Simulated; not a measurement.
One composition, many first guesses: [CH3O]+, drawn as C=[OH+]. Multiplicity 1 throughout.

Atoms are numbered as in this geometry, which each start damages in one way:

```xyz
5

C     -0.3955     0.0009     0.0056
O      0.7284    -0.4800     0.0056
H     -1.2409    -0.7021     0.0400
H     -0.6228     1.0750    -0.0240
H      1.5308     0.1062    -0.0272
```
Charge +1, spin multiplicity 1.

A. bond C1-O2 stretched by 0.9 A
B. bond C1-H4 stretched by 0.5 A
C. all coordinates scaled by 1.25
D. positions of C1 and O2 exchanged
E. all coordinates scaled by 0.88

Problem. Which candidates end with the intended bonds (PBE-D3(BJ)/def2-TZVP, restricted)?

Solution. A, B, C, E. The others end as: D → [CH][OH2+].

|  | first stationary point | ΔE (kcal/mol) |
|---|---|---|
| A | minimum | 0.0 |
| B | minimum | 0.0 |
| C | minimum | 0.0 |
| D | minimum | 82.1 |
| E | minimum | 0.0 |

ΔE is the electronic energy of the final structure above the lowest one found. Bonds are judged by distance (1.2 times the sum of covalent radii, 1.32 for bridging hydrogen, 1.5 where pieces are held stiffly; atoms across a flat four-ring of two O, N, S or halogen bridges, and doubly bridged s-block atoms, are not joined). An optimiser finds the nearest stationary point, so a lower structure may exist.
D: The multiplicity was held at 1; other spin states were not compared, and one may lie lower.
